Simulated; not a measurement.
Ideal-gas functions of C3H4O2, SMILES `O=C/C=C\O` at 600 K and 1 bar, from a frequency run at PBE0-D4/def2-TZVP.

Molar mass 72.06 g/mol, point group Cs (symmetry number 1), electronic degeneracy 1, moments of inertia 50.867, 94.711, 145.578 u Å². Harmonic wavenumbers (cm⁻¹, unscaled): 288, 298, 392, 531, 786, 899, 969, 1028, 1034, 1058, 1121, 1302, 1394, 1410, 1494, 1658, 1722, 2952, 3002, 3178, 3247.

Use S(trans) = R[1.5 ln M + 2.5 ln T − 1.1517]; rotational temperatures θ = 24.2544 K / I; S(rot) = R[ln(√π/σ · √(T³/θAθBθC)) + 1.5]; for each mode x = 1.438777 ν̃/T, S = R[x/(eˣ − 1) − ln(1 − e⁻ˣ)] and H = RT x/(eˣ − 1); 1 cm⁻¹ = 0.0119627 kJ/mol; R = 8.31446 J/(mol·K).

Task: By hand: the entropy, in J/(mol·K).

Result: Translation 176.7. Rotation: θ = 0.4768, 0.2561, 0.1666 K, giving 113.2. Vibration, mode by mode: 11.56, 11.28, 9.13, 6.85, 4.18, 3.37, 2.95, 2.64, 2.61, 2.50, 2.22, 1.57, 1.32, 1.28, 1.09, 0.79, 0.70, 0.06, 0.05, 0.04, 0.03, in all 66.2. Electronic 0.0. Sum 356.1 J/(mol·K).

Task: By hand: H − E and G − E in kJ/mol, counted from the electronic energy.

Result: Zero-point energy ½ × 29763 × 0.0119627 = 178.0; thermal vibration 24.3; translation, rotation and pV give 4 RT = 20.0. H − E = 222.3 kJ/mol, and G − E = 222.3 − 600 × 356.1/1000 = 8.6 kJ/mol.

Vibration gives 19 % of the entropy. The sum counts one conformer and one mirror image; others add a mixing term.

Wall times of runs on this molecule (9 atoms): PBE0-D4/def2-TZVP relaxation, 21 s; PBE0-D4/def2-TZVP vibrational analysis, 84 s. They ran on 2 threads (processor not recorded). The program was a development build.
